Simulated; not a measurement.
**Bulk modulus B0 of tetragonal perovskite BaTiO3 (room-temperature form, which distorts further on cooling) at several levels of theory**

No measured value is used here.

Put these levels in order of the bulk modulus B0 that they give for tetragonal perovskite BaTiO3 (room-temperature form, which distorts further on cooling), smallest first: PBEsol-D3(BJ), RPBE, revPBE.

RPBE (38.2 GPa), revPBE (52.6 GPa), PBEsol-D3(BJ) (151 GPa)

Unless a cell is named, each level is at its own relaxed cell (revPBE 13.86, RPBE 14.12, PBEsol-D3(BJ) 12.33 Å³/atom).

RPBE, PBEsol-D3(BJ), revPBE: the relaxation could not lower the start's symmetry, so the cell can be a saddle point above a distorted one. RPBE and revPBE stretch the cell far too much along c (a = 3.99 Å with c = 4.44 and 4.35 Å; PBEsol-D3(BJ): a = 3.94 Å, c = 3.98 Å). B0 is taken with shape and atoms relaxed at each volume, so their low values belong to these over-stretched cells. The program's density-functional and Hartree–Fock values are scalar-relativistic unless marked +SOC, with PAW data made under PBE.
